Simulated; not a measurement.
# AlH5Si: reaction (1,1-elimination)

How high is the barrier for the reaction (1,1-elimination)? Relax the two ends, then run a nudged elastic band between them. Meant to form: H3–Si2; to break: Al1–Si2, Al1–H3. The start is a guess near the saddle point, from which both ends are pulled out.

Program: an electronic-structure code. Level of theory: UKS PBE/def2-SVP. These are calculated values, not measurements.

**1. Starting point**

Bond lengths: Al1–Si2 2.712 Å, Al1–H4 1.596 Å, Si2–H5 1.483 Å, Si2–H6 1.467 Å, Si2–H7 1.463 Å. Angles: Al1–Si2–H5 152.0°, Al1–Si2–H6 86.7°, Al1–Si2–H7 87.4°, H5–Si2–H6 106.8°, H5–Si2–H7 107.1°, H6–Si2–H7 116.4°, Si2–Al1–H4 115.7°.

Coordinates:

```xyz
7

Al   -1.4530   -1.1345    0.1016
Si    0.9125    0.1862   -0.0181
H    -0.8588    0.7793   -0.0318
H    -2.7603   -0.2224    0.0277
H     1.7155    1.4322   -0.0695
H     1.2551   -0.4866    1.2393
H     1.1890   -0.5543   -1.2492
```

**2. A restrained relaxation towards end A**

Springs on the bonds that form and break draw the guess towards this end; the thresholds are loose.

Contents of input.yaml:

```yaml
crystal:
  periodic: [false, false, false]
  atoms:
    - { symbol: Al, position_ang: [-1.453, -1.1345, 0.1016] }
    - { symbol: Si, position_ang: [0.9125, 0.1862, -0.0181] }
    - { symbol: H, position_ang: [-0.8588, 0.7793, -0.0318] }
    - { symbol: H, position_ang: [-2.7603, -0.2224, 0.0277] }
    - { symbol: H, position_ang: [1.7155, 1.4322, -0.0695] }
    - { symbol: H, position_ang: [1.2551, -0.4866, 1.2393] }
    - { symbol: H, position_ang: [1.189, -0.5543, -1.2492] }
magnetization:
  spin_polarized: true
basis:
  gaussian: { orbitals: def2-SVP }
hamiltonian:
  xc: pbe
relax:
  f_tol: 0.15
  max_steps: 25
  restrain:
    - { distance: [2, 1], at: 2.72, k: 30.0 }
    - { distance: [0, 1], at: 2.32, k: 30.0 }
    - { distance: [0, 2], at: 1.52, k: 30.0 }
output:
  orbitals: {}
```

Run with:

```console
$ dft run input.yaml --threads 2 --pin off --max-ram 3072MiB --backend cpu --events-out ev --progress --plain --runs-dir out
```

Output:

```text
Warning: RAYON_NUM_THREADS=2 ignored (pool sized by the plan → 2); use --threads N
The last accepted step is kept in <dir> (removed where the run ends without a failure and the disk answers)
Engine: dft, aarch64-unknown-linux-gnu
Functional definition: PBE
  parameter kappa = 0.804
  parameter beta = 0.06672455060314922
  exchange = pbe_x(kappa = kappa, mu = beta*pi^2/3)
  correlation = pbe_c(beta = beta)
679 factors; their error is unknown
mean field evaluation 1: about -14539.3542 eV, gradient 1.0e1 eV
mean field evaluation 2: about -14539.8282 eV, gradient 7.2e0 eV
mean field evaluation 4: about -14540.4563 eV, gradient 7.6e-1 eV
mean field evaluation 8: about -14540.4126 eV, gradient 8.6e-2 eV
mean field evaluation 16: about -14540.4127 eV, gradient 1.3e-5 eV
mean field -14540.41266828 eV, -534.3503097135 hartree, gradient 1.3e-5 eV, S^2 0.000000; 1 other end points of the search recorded, 0 dependent functions left out
the calculation of the forces begins
reference -14540.41270563 eV, -534.3503110861 hartree; 16, 16 occupied and 45, 45 virtual orbitals, 679 factors
relax step   1: F+E_penalty+E_count = -14540.41266828 eV  Δ(F+E_penalty+E_count) = +0.000e0 eV  max|allowed force component| = 2.014e0 eV/Å  E_restraint = 16.76899082 eV  max|allowed force component, restraints' pulls added| = 2.690e1 eV/Å  Δτ_max = 0.0000 Å  (35 SCF iters, accepted)
  distance H 2 - Si 1 = 1.8680 Å
  distance Al 0 - Si 1 = 2.7119 Å
  distance Al 0 - H 2 = 2.0084 Å
these checks for a lower state are left out or cut short: starts, cluster_reference, orbital_swaps, neighbouring_geometries, increment
679 factors; their error is unknown
mean field -14539.87781277 eV, -534.3306541360 hartree, gradient 1.4e-5 eV, S^2 0.000000; 0 other end points of the search recorded, 0 dependent functions left out
the calculation of the forces begins
reference -14539.87785001 eV, -534.3306555047 hartree; 16, 16 occupied and 45, 45 virtual orbitals, 679 factors
relax step   2: F+E_penalty+E_count = -14539.87781277 eV  Δ(F+E_penalty+E_count) = +5.349e-1 eV  max|allowed force component| = 1.974e0 eV/Å  E_restraint = 7.26343744 eV  max|allowed force component, restraints' pulls added| = 1.675e1 eV/Å  Δτ_max = 0.1949 Å  (35 SCF iters, accepted)
  distance H 2 - Si 1 = 2.1406 Å
  distance Al 0 - Si 1 = 2.5905 Å
  distance Al 0 - H 2 = 1.7945 Å
these checks for a lower state are left out or cut short: starts, cluster_reference, orbital_swaps, neighbouring_geometries, increment
679 factors; their error is unknown
mean field evaluation 32: about -14539.5307 eV, gradient 2.2e-5 eV
mean field -14539.53067637 eV, -534.3178971089 hartree, gradient 2.6e-5 eV, S^2 0.000000; 0 other end points of the search recorded, 0 dependent functions left out
the calculation of the forces begins
reference -14539.53071288 eV, -534.3178984503 hartree; 16, 16 occupied and 45, 45 virtual orbitals, 679 factors
relax step   3: F+E_penalty+E_count = -14539.53067637 eV  Δ(F+E_penalty+E_count) = +3.471e-1 eV  max|allowed force component| = 1.739e0 eV/Å  E_restraint = 2.15414708 eV  max|allowed force component, restraints' pulls added| = 8.133e0 eV/Å  Δτ_max = 0.1949 Å  (34 SCF iters, accepted)
  distance H 2 - Si 1 = 2.4169 Å
  distance Al 0 - Si 1 = 2.4988 Å
  distance Al 0 - H 2 = 1.6607 Å
these checks for a lower state are left out or cut short: starts, cluster_reference, orbital_swaps, neighbouring_geometries, increment
679 factors; their error is unknown
mean field -14539.68046087 eV, -534.3234015875 hartree, gradient 2.1e-5 eV, S^2 0.000000; 0 other end points of the search recorded, 0 dependent functions left out
the calculation of the forces begins
reference -14539.68049709 eV, -534.3234029185 hartree; 16, 16 occupied and 45, 45 virtual orbitals, 679 factors
relax step   4: F+E_penalty+E_count = -14539.68046087 eV  Δ(F+E_penalty+E_count) = -1.498e-1 eV  max|allowed force component| = 1.434e0 eV/Å  E_restraint = 0.30001983 eV  max|allowed force component, restraints' pulls added| = 2.831e0 eV/Å  Δτ_max = 0.1936 Å  (30 SCF iters, accepted)
  distance H 2 - Si 1 = 2.6395 Å
  distance Al 0 - Si 1 = 2.3966 Å
  distance Al 0 - H 2 = 1.6075 Å
these checks for a lower state are left out or cut short: starts, cluster_reference, orbital_swaps, neighbouring_geometries, increment
679 factors; their error is unknown
mean field -14540.32997985 eV, -534.3472709699 hartree, gradient 1.2e-5 eV, S^2 0.000000; 0 other end points of the search recorded, 0 dependent functions left out
the calculation of the forces begins
reference -14540.33001601 eV, -534.3472722988 hartree; 16, 16 occupied and 45, 45 virtual orbitals, 679 factors
relax step   5: F+E_penalty+E_count = -14540.32997985 eV  Δ(F+E_penalty+E_count) = -6.495e-1 eV  max|allowed force component| = 1.624e0 eV/Å  E_restraint = 0.05922477 eV  max|allowed force component, restraints' pulls added| = 2.063e0 eV/Å  Δτ_max = 0.1921 Å  (32 SCF iters, accepted)
  distance H 2 - Si 1 = 2.7326 Å
  distance Al 0 - Si 1 = 2.3507 Å
  distance Al 0 - H 2 = 1.5734 Å
these checks for a lower state are left out or cut short: starts, cluster_reference, orbital_swaps, neighbouring_geometries, increment
679 factors; their error is unknown
mean field -14540.93164930 eV, -534.3693819142 hartree, gradient 9.8e-6 eV, S^2 0.000000; 0 other end points of the search recorded, 0 dependent functions left out
the calculation of the forces begins
reference -14540.93168670 eV, -534.3693832888 hartree; 16, 16 occupied and 45, 45 virtual orbitals, 679 factors
relax step   6: F+E_penalty+E_count = -14540.93164930 eV  Δ(F+E_penalty+E_count) = -6.017e-1 eV  max|allowed force component| = 1.858e0 eV/Å  E_restraint = 0.04360103 eV  max|allowed force component, restraints' pulls added| = 1.154e0 eV/Å  Δτ_max = 0.1952 Å  (31 SCF iters, accepted)
  distance H 2 - Si 1 = 2.7604 Å
  distance Al 0 - Si 1 = 2.3459 Å
  distance Al 0 - H 2 = 1.5445 Å
these checks for a lower state are left out or cut short: starts, cluster_reference, orbital_swaps, neighbouring_geometries, increment
679 factors; their error is unknown
mean field evaluation 64: about -14541.3787 eV, gradient 1.9e-5 eV
mean field -14541.37873070 eV, -534.3858118526 hartree, gradient 1.9e-5 eV, S^2 0.000000; 0 other end points of the search recorded, 0 dependent functions left out
the calculation of the forces begins
reference -14541.37876842 eV, -534.3858132391 hartree; 16, 16 occupied and 45, 45 virtual orbitals, 679 factors
relax step   7: F+E_penalty+E_count = -14541.37873070 eV  Δ(F+E_penalty+E_count) = -4.471e-1 eV  max|allowed force component| = 1.877e0 eV/Å  E_restraint = 0.05439372 eV  max|allowed force component, restraints' pulls added| = 1.129e0 eV/Å  Δτ_max = 0.1900 Å  (26 SCF iters, accepted)
  distance H 2 - Si 1 = 2.7725 Å
  distance Al 0 - Si 1 = 2.3475 Å
  distance Al 0 - H 2 = 1.5310 Å
these checks for a lower state are left out or cut short: starts, cluster_reference, orbital_swaps, neighbouring_geometries, increment
679 factors; their error is unknown
mean field -14541.61797130 eV, -534.3946037827 hartree, gradient 1.3e-5 eV, S^2 0.000000; 0 other end points of the search recorded, 0 dependent functions left out
the calculation of the forces begins
reference -14541.61800897 eV, -534.3946051670 hartree; 16, 16 occupied and 45, 45 virtual orbitals, 679 factors
relax step   8: F+E_penalty+E_count = -14541.61797130 eV  Δ(F+E_penalty+E_count) = -2.392e-1 eV  max|allowed force component| = 1.417e0 eV/Å  E_restraint = 0.04888646 eV  max|allowed force component, restraints' pulls added| = 6.524e-1 eV/Å  Δτ_max = 0.2000 Å  (26 SCF iters, accepted)
  distance H 2 - Si 1 = 2.7745 Å
  distance Al 0 - Si 1 = 2.3358 Å
  distance Al 0 - H 2 = 1.5263 Å
these checks for a lower state are left out or cut short: starts, cluster_reference, orbital_swaps, neighbouring_geometries, increment
679 factors; their error is unknown
mean field -14541.66483085 eV, -534.3963258392 hartree, gradient 7.6e-6 eV, S^2 0.000000; 0 other end points of the search recorded, 0 dependent functions left out
the calculation of the forces begins
reference -14541.66486868 eV, -534.3963272296 hartree; 16, 16 occupied and 45, 45 virtual orbitals, 679 factors
relax step   9: F+E_penalty+E_count = -14541.66483085 eV  Δ(F+E_penalty+E_count) = -4.686e-2 eV  max|allowed force component| = 1.378e0 eV/Å  E_restraint = 0.03672402 eV  max|allowed force component, restraints' pulls added| = 2.528e-1 eV/Å  Δτ_max = 0.1262 Å  (25 SCF iters, accepted)
  distance H 2 - Si 1 = 2.7620 Å
  distance Al 0 - Si 1 = 2.3403 Å
  distance Al 0 - H 2 = 1.5365 Å
these checks for a lower state are left out or cut short: starts, cluster_reference, orbital_swaps, neighbouring_geometries, increment
679 factors; their error is unknown
mean field -14541.67472822 eV, -534.3966895611 hartree, gradient 7.2e-6 eV, S^2 0.000000; 0 other end points of the search recorded, 0 dependent functions left out
the calculation of the forces begins
reference -14541.67476618 eV, -534.3966909558 hartree; 16, 16 occupied and 45, 45 virtual orbitals, 679 factors
relax step  10: F+E_penalty+E_count = -14541.67472822 eV  Δ(F+E_penalty+E_count) = -9.897e-3 eV  max|allowed force component| = 1.469e0 eV/Å  E_restraint = 0.02956187 eV  max|allowed force component, restraints' pulls added| = 1.276e-1 eV/Å  Δτ_max = 0.1567 Å  (26 SCF iters, accepted)
  distance H 2 - Si 1 = 2.7572 Å
  distance Al 0 - Si 1 = 2.3348 Å
  distance Al 0 - H 2 = 1.5392 Å
these checks for a lower state are left out or cut short: starts, cluster_reference, orbital_swaps, neighbouring_geometries, increment
679 factors; their error is unknown
mean field -14541.68628261 eV, -534.3971141768 hartree, gradient 6.5e-6 eV, S^2 0.000000; 0 other end points of the search recorded, 0 dependent functions left out
the calculation of the forces begins
reference -14541.68632053 eV, -534.3971155703 hartree; 16, 16 occupied and 45, 45 virtual orbitals, 679 factors
relax step  11: F+E_penalty+E_count = -14541.68628261 eV  Δ(F+E_penalty+E_count) = -1.155e-2 eV  max|allowed force component| = 1.402e0 eV/Å  E_restraint = 0.03134709 eV  max|allowed force component, restraints' pulls added| = 1.103e-1 eV/Å  Δτ_max = 0.0603 Å  (26 SCF iters, accepted)
  distance H 2 - Si 1 = 2.7584 Å
  distance Al 0 - Si 1 = 2.3363 Å
  distance Al 0 - H 2 = 1.5387 Å
these checks for a lower state are left out or cut short: starts, cluster_reference, orbital_swaps, neighbouring_geometries, increment
679 factors; their error is unknown
mean field evaluation 96: about -14541.6983 eV, gradient 6.4e-2 eV
mean field -14541.69827634 eV, -534.3975549383 hartree, gradient 6.8e-6 eV, S^2 0.000000; 0 other end points of the search recorded, 0 dependent functions left out
the calculation of the forces begins
reference -14541.69831419 eV, -534.3975563292 hartree; 16, 16 occupied and 45, 45 virtual orbitals, 679 factors
relax step  12: F+E_penalty+E_count = -14541.69827634 eV  Δ(F+E_penalty+E_count) = -1.199e-2 eV  max|allowed force component| = 1.380e0 eV/Å  E_restraint = 0.03082104 eV  max|allowed force component, restraints' pulls added| = 1.432e-1 eV/Å  Δτ_max = 0.0713 Å  (25 SCF iters, accepted)
  distance H 2 - Si 1 = 2.7578 Å
  distance Al 0 - Si 1 = 2.3356 Å
  distance Al 0 - H 2 = 1.5396 Å
679 factors; their error is unknown
mean field -14541.69827634 eV, -534.3975549383 hartree, gradient 6.7e-6 eV, S^2 0.000000; 1 other end points of the search recorded, 0 dependent functions left out
the calculation of the forces begins
reference -14541.69831419 eV, -534.3975563292 hartree; 16, 16 occupied and 45, 45 virtual orbitals, 679 factors
Total energy: -14541.69831419 eV, -534.3975563292 hartree
Atom 0 at    -1.414565    -0.045622     0.030374 Å, force    -0.511591    -0.484502     0.151943 eV/Å
Atom 1 at     0.918346    -0.139936     0.089045 Å, force     1.379693    -0.661077     0.293879 eV/Å
Atom 2 at    -1.296995     1.425687    -0.407521 Å, force    -0.823724     1.062230    -0.419359 eV/Å
Atom 3 at    -2.695523    -0.976543     0.229790 Å, force     0.004759     0.031557     0.012303 eV/Å
Atom 4 at     1.356532     1.302174     0.146259 Å, force     0.001700     0.002988     0.029304 eV/Å
Atom 5 at     1.700529    -0.889689     1.148385 Å, force    -0.005657    -0.001383    -0.053139 eV/Å
Atom 6 at     1.431676    -0.676171    -1.236332 Å, force    -0.045180     0.050188    -0.014931 eV/Å
Dipole moment:    -0.221726    -0.094428     0.046074 e Å
```

Run time: 16 s. Hardware: 2 threads of Arm Neoverse V1, shared host; peak memory 0.13 GiB.

The steps of the relaxation:

| step | energy from step 1 (eV) | largest force component (eV/Å) |
| --- | --- | --- |
| 1 | 0.0000 | 2.0139 |
| 2 | 0.5349 | 1.9740 |
| 3 | 0.8820 | 1.7391 |
| 4 | 0.7322 | 1.4336 |
| 5 | 0.0827 | 1.6236 |
| 6 | -0.5190 | 1.8585 |
| 7 | -0.9661 | 1.8775 |
| 8 | -1.2053 | 1.4171 |
| 9 | -1.2522 | 1.3777 |
| 10 | -1.2621 | 1.4692 |
| 11 | -1.2736 | 1.4015 |
| 12 | -1.2856 | 1.3797 |

Step 1 is the start. Energies and forces in the table leave out the springs, which the log lists apart; the run stops on the force with the springs' pull added.

After: Bond lengths: Al1–Si2 2.336 Å, Al1–H3 1.540 Å, Al1–H4 1.596 Å, Si2–H5 1.508 Å, Si2–H6 1.515 Å, Si2–H7 1.519 Å. Angles: Al1–Si2–H5 104.6°, Al1–Si2–H6 123.6°, Al1–Si2–H7 109.3°, H5–Si2–H6 107.3°, H5–Si2–H7 105.8°, H6–Si2–H7 105.1°, Si2–Al1–H3 88.2°, Si2–Al1–H4 140.8°, H3–Al1–H4 130.9°.

Pairs that crossed the distance rule for bonds on the way: came closer Al1–H3.

**3. Relaxing end A**

It starts where the restrained run ended.

Contents of input.yaml:

```yaml
crystal:
  periodic: [false, false, false]
  atoms:
    - { symbol: Al, position_ang: [-1.414565, -0.045622, 0.030374] }
    - { symbol: Si, position_ang: [0.918346, -0.139936, 0.089045] }
    - { symbol: H, position_ang: [-1.296995, 1.425687, -0.407521] }
    - { symbol: H, position_ang: [-2.695523, -0.976543, 0.22979] }
    - { symbol: H, position_ang: [1.356532, 1.302174, 0.146259] }
    - { symbol: H, position_ang: [1.700529, -0.889689, 1.148385] }
    - { symbol: H, position_ang: [1.431676, -0.676171, -1.236332] }
magnetization:
  spin_polarized: true
basis:
  gaussian: { orbitals: def2-SVP }
hamiltonian:
  xc: pbe
relax:
  f_tol: 0.03
  max_steps: 50
```

Run with:

```console
$ dft run input.yaml --threads 2 --pin off --max-ram 3072MiB --backend cpu --events-out ev --progress --plain --runs-dir out
```

Output:

```text
Warning: RAYON_NUM_THREADS=2 ignored (pool sized by the plan → 2); use --threads N
The last accepted step is kept in <dir> (removed where the run ends without a failure and the disk answers)
Engine: dft, aarch64-unknown-linux-gnu
Functional definition: PBE
  parameter kappa = 0.804
  parameter beta = 0.06672455060314922
  exchange = pbe_x(kappa = kappa, mu = beta*pi^2/3)
  correlation = pbe_c(beta = beta)
679 factors; their error is unknown
mean field evaluation 1: about -14540.2570 eV, gradient 1.2e1 eV
mean field evaluation 2: about -14540.8897 eV, gradient 9.5e0 eV
mean field evaluation 4: about -14541.7479 eV, gradient 2.9e-1 eV
mean field evaluation 8: about -14541.6983 eV, gradient 1.1e-2 eV
mean field -14541.69827742 eV, -534.3975549779 hartree, gradient 1.8e-5 eV, S^2 0.000000; 0 other end points of the search recorded, 0 dependent functions left out
the calculation of the forces begins
reference -14541.69831532 eV, -534.3975563710 hartree; 16, 16 occupied and 45, 45 virtual orbitals, 679 factors
relax step   1: F+E_penalty+E_count = -14541.69827742 eV  Δ(F+E_penalty+E_count) = +0.000e0 eV  max|allowed force component| = 1.380e0 eV/Å  Δτ_max = 0.0000 Å  (25 SCF iters, accepted)
these checks for a lower state are left out or cut short: starts, cluster_reference, orbital_swaps, neighbouring_geometries, increment
679 factors; their error is unknown
mean field evaluation 16: about -14542.0048 eV, gradient 4.6e-2 eV
mean field -14541.95420184 eV, -534.4069600270 hartree, gradient 5.7e-6 eV, S^2 0.000000; 0 other end points of the search recorded, 0 dependent functions left out
the calculation of the forces begins
reference -14541.95424011 eV, -534.4069614333 hartree; 16, 16 occupied and 45, 45 virtual orbitals, 679 factors
relax step   2: F+E_penalty+E_count = -14541.95420184 eV  Δ(F+E_penalty+E_count) = -2.559e-1 eV  max|allowed force component| = 5.160e-1 eV/Å  Δτ_max = 0.1949 Å  (25 SCF iters, accepted)
these checks for a lower state are left out or cut short: starts, cluster_reference, orbital_swaps, neighbouring_geometries, increment
679 factors; their error is unknown
mean field -14542.05885674 eV, -534.4108060237 hartree, gradient 2.6e-5 eV, S^2 0.000000; 0 other end points of the search recorded, 0 dependent functions left out
the calculation of the forces begins
reference -14542.05889530 eV, -534.4108074407 hartree; 16, 16 occupied and 45, 45 virtual orbitals, 679 factors
relax step   3: F+E_penalty+E_count = -14542.05885674 eV  Δ(F+E_penalty+E_count) = -1.047e-1 eV  max|allowed force component| = 2.649e-1 eV/Å  Δτ_max = 0.1951 Å  (24 SCF iters, accepted)
these checks for a lower state are left out or cut short: starts, cluster_reference, orbital_swaps, neighbouring_geometries, increment
679 factors; their error is unknown
mean field evaluation 32: about -14542.1447 eV, gradient 2.3e-4 eV
mean field -14542.14467001 eV, -534.4139596031 hartree, gradient 1.9e-5 eV, S^2 0.000000; 0 other end points of the search recorded, 0 dependent functions left out
the calculation of the forces begins
reference -14542.14470877 eV, -534.4139610277 hartree; 16, 16 occupied and 45, 45 virtual orbitals, 679 factors
relax step   4: F+E_penalty+E_count = -14542.14467001 eV  Δ(F+E_penalty+E_count) = -8.581e-2 eV  max|allowed force component| = 1.489e-1 eV/Å  Δτ_max = 0.1999 Å  (24 SCF iters, accepted)
these checks for a lower state are left out or cut short: starts, cluster_reference, orbital_swaps, neighbouring_geometries, increment
679 factors; their error is unknown
mean field -14542.17100175 eV, -534.4149272768 hartree, gradient 1.0e-5 eV, S^2 0.000000; 0 other end points of the search recorded, 0 dependent functions left out
the calculation of the forces begins
reference -14542.17104078 eV, -534.4149287113 hartree; 16, 16 occupied and 45, 45 virtual orbitals, 679 factors
relax step   5: F+E_penalty+E_count = -14542.17100175 eV  Δ(F+E_penalty+E_count) = -2.633e-2 eV  max|allowed force component| = 3.485e-2 eV/Å  Δτ_max = 0.1728 Å  (24 SCF iters, accepted)
these checks for a lower state are left out or cut short: starts, cluster_reference, orbital_swaps, neighbouring_geometries, increment
679 factors; their error is unknown
mean field -14542.17214061 eV, -534.4149691292 hartree, gradient 2.3e-5 eV, S^2 0.000000; 0 other end points of the search recorded, 0 dependent functions left out
the calculation of the forces begins
reference -14542.17217966 eV, -534.4149705641 hartree; 16, 16 occupied and 45, 45 virtual orbitals, 679 factors
relax step   6: F+E_penalty+E_count = -14542.17214061 eV  Δ(F+E_penalty+E_count) = -1.139e-3 eV  max|allowed force component| = 2.298e-2 eV/Å  Δτ_max = 0.0319 Å  (24 SCF iters, accepted)
679 factors; their error is unknown
mean field evaluation 64: about -14542.1721 eV, gradient 2.7e-4 eV
mean field -14542.17214061 eV, -534.4149691292 hartree, gradient 2.3e-5 eV, S^2 0.000000; 1 other end points of the search recorded, 0 dependent functions left out
the calculation of the forces begins
reference -14542.17217966 eV, -534.4149705641 hartree; 16, 16 occupied and 45, 45 virtual orbitals, 679 factors
Total energy: -14542.17217966 eV, -534.4149705641 hartree
Atom 0 at    -1.404245     0.170147    -0.043450 Å, force     0.022980    -0.004108     0.000552 eV/Å
Atom 1 at     1.043476    -0.114938     0.059798 Å, force    -0.018959     0.001460    -0.000991 eV/Å
Atom 2 at    -2.041652     1.556777    -0.535145 Å, force    -0.009517     0.007107    -0.002325 eV/Å
Atom 3 at    -2.382841    -1.038769     0.347606 Å, force    -0.003853    -0.003244     0.001865 eV/Å
Atom 4 at     1.775779     1.191861     0.236928 Å, force     0.005600     0.001139     0.000304 eV/Å
Atom 5 at     1.475668    -1.041671     1.169333 Å, force     0.000648    -0.001802     0.001263 eV/Å
Atom 6 at     1.533814    -0.723507    -1.235070 Å, force     0.003102    -0.000552    -0.000667 eV/Å
Dipole moment:    -0.057341     0.009274     0.006902 e Å
```

Wall time 7.6 s (2 threads of Arm Neoverse V1, shared host); peak memory 0.12 GiB.

Step by step:

| step | energy from step 1 (eV) | largest force component (eV/Å) |
| --- | --- | --- |
| 1 | 0.0000 | 1.3797 |
| 2 | -0.2559 | 0.5160 |
| 3 | -0.3606 | 0.2649 |
| 4 | -0.4464 | 0.1489 |
| 5 | -0.4727 | 0.0349 |
| 6 | -0.4739 | 0.0230 |

Step 1 is the start.

After: Bond lengths: Al1–Si2 2.466 Å, Al1–H3 1.603 Å, Al1–H4 1.604 Å, Si2–H5 1.508 Å, Si2–H6 1.509 Å, Si2–H7 1.512 Å. Angles: Al1–Si2–H5 112.7°, Al1–Si2–H6 112.7°, Al1–Si2–H7 109.4°, H5–Si2–H6 107.9°, H5–Si2–H7 107.0°, H6–Si2–H7 106.8°, Si2–Al1–H3 120.5°, Si2–Al1–H4 120.5°, H3–Al1–H4 119.0°.

(Continued in part 2 of 4.)
